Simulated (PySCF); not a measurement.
**Structure from 2D NMR**

Compound of formula C₃H₃N₃. Correlations simulated from computed shifts and couplings:

HSQC (one-bond C–H):
| δH | δC | ¹J(C,H) (Hz) |
| --- | --- | --- |
| 9.91 | 164.8 | 217 |
| 9.44 | 157.4 | 195 |
| 8.44 | 151.9 | 193 |

COSY cross peaks (|J| ≥ 2 Hz):
| δH | δH | abs. J (Hz) | bonds |
| --- | --- | --- | --- |
| 9.91 | 9.44 | 2.5 | 5 |
| 9.44 | 8.44 | 2.9 | 3 |

HMBC (two and three bonds, |J| ≥ 2.5 Hz):
| δH | δC [abs. J in Hz] |
| --- | --- |
| 9.91 | 151.9 [8.8] |
| 9.44 | 151.9 [10.6] |
| 8.44 | 164.8 [9.2], 157.4 [10.5] |

One conformer, isolated molecule, non-relativistic. PBE0-D3(BJ)/def2-SVP geometry; σ from GIAO-PBE0/pcSseg-1; J couplings at B3LYP/pcJ-1; PySCF 2.14.0 with density-fitted response routines.

References, each an isolated molecule treated in the same way: ¹H (σ = 31.27 ppm), ¹³C (σ = 184.41 ppm) against TMS.

Exchangeable hydrogens are left out of these lists, and C,H couplings along chains are those of one rotamer, so weak HMBC peaks may be missing or extra.

Q: Work out the connectivity.

A: SMILES c1cnncn1.

Atom-mapped SMILES (the numbers label the heavy atoms): `[cH:1]1[cH:2][n:3][n:4][cH:5][n:6]1`. Each H is labelled by its parent atom.

- δC 164.8 is C5, an aromatic CH between two ring heteroatoms (δH 9.91).
- δC 157.4 is C2, an aromatic CH next to a ring nitrogen (δH 9.44).
- δC 151.9 is C1, an aromatic CH next to a ring nitrogen (δH 8.44).
- COSY links 9.91–9.44, 9.44–8.44.

The shifts were computed for this structure.

Unscaled 3J(H,H) at this level run about 10 % above measured values. Shifts are as computed. Against solution values, carbons near 30 ppm lie about +2 ppm off and those near 130 ppm about +5 ppm. Of 1211 compounds with measured shifts, 218 miss one by over three times the rms of a fit or turn the order of signals round; such compounds aren't used in these exercises.

Wall time of the runs with 9 atoms in the input: PBE0/pcSseg-1 NMR shielding, 15 s; B3LYP/pcJ-1 indirect spin-spin coupling, 51 s. They ran on one thread of Arm Neoverse N1. Each time covers all that its run computed. The hosts were shared, so the times are rough.
